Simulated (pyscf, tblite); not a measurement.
## Routes from F–SiH₂• (SMILES F[SiH2]) + HF (SMILES F)

Candidate steps break at most two bonds and form at most two. Each was searched with GFN2-xTB (tblite) first. Structures and frequencies: ωB97X-D3(BJ)/def2-SVP in PySCF. Correlated levels are frozen-core, on RHF or UHF. ΔMP2 is the change of the MP2 total energy from the triple- to the quadruple-zeta basis. Energies: CCSD(T)/def2-TZVPP + ΔMP2(QZVPP), kcal/mol, from the separated reactants, doublet surface.

| products | type | ΔE‡ | ΔE | ΔG‡ 298 K | ΔG‡ 900 K | ν‡ (cm⁻¹) |
|---|---|---|---|---|---|---|
| F–SiH₂–F + H• | atom transfer | 21.4 | -20.9 | 28.4 | 47.0 | 889i |
| F–SiH₂• + HF | four-centre exchange | 25.2 | 0.0 | 34.1 | 54.3 | 571i |

Row 2: On the reactant side the descent ends in a complex, 4.1 kcal/mol under the separated species and 26.5 kcal/mol under the saddle at ωB97X-D3(BJ)/def2-TZVP. 

Candidates for which no direct saddle was found, with how the search ended (this doesn't prove that none exists):
- F–SiH: + HF + H: search ended on a saddle between other species

Plain bond fissions and candidates not yet searched are not listed, and one of them may be faster. Each barrier is that of the saddle found; lower ones may exist. The CCSD(T) − MP2 part came from the unnamed code, without density fitting, on the same reference.
